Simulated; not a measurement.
Program: an electronic-structure code.

The input (input.yaml):

```yaml
crystal:
  periodic: [false, false, false]
  atoms:
    - { symbol: Al, position_ang: [-0.5802, 0.0681, -0.1841] }
    - { symbol: S, position_ang: [1.1915, 0.3773, 1.1232] }
    - { symbol: H, position_ang: [-1.7529, -0.9939, 0.1516] }
    - { symbol: H, position_ang: [-0.7444, 1.04, -1.4938] }
    - { symbol: H, position_ang: [1.936, -0.5651, 0.3616] }
basis:
  gaussian: { orbitals: def2-SVPD }
hamiltonian:
  xc: pbe0
  dispersion: d4
neb:
  order_check: false
  images: 5
  f_tol: 0.03
  max_iterations: 8
  final_atoms:
    - { symbol: Al, position: [-0.5802, 0.0681, -0.1841] }
    - { symbol: S, position: [1.1915, 0.3773, 1.1232] }
    - { symbol: H, position: [-1.7529, -0.9939, 0.1516] }
    - { symbol: H, position: [1.02148, 1.5494, 1.83149] }
    - { symbol: H, position: [1.936, -0.5651, 0.3616] }
  initial_path: idpp
```

Run as:

```bash
$ dft run input.yaml --threads 1 --pin off --max-ram 2048MiB --backend cpu --events-out ev --progress --plain --runs-dir out
```

Q: Does this input run?

A: The program refused the input.

```
Error: 5 input errors — fix all and re-run
  1. invalid value for `neb.final_atoms`: atom 0 takes position alone, and under basis.gaussian position_ang alone
  2. invalid value for `neb.final_atoms`: atom 1 takes position alone, and under basis.gaussian position_ang alone
  3. invalid value for `neb.final_atoms`: atom 2 takes position alone, and under basis.gaussian position_ang alone
  4. invalid value for `neb.final_atoms`: atom 3 takes position alone, and under basis.gaussian position_ang alone
  5. invalid value for `neb.final_atoms`: atom 4 takes position alone, and under basis.gaussian position_ang alone
```

Time and hardware: the PBE0-D4/def2-SVPD path search behind this (5 atoms in its input) lasted 0.03 s of wall time on one thread of Arm Neoverse V1. The host was shared, so the time is rough. The program was a development build.
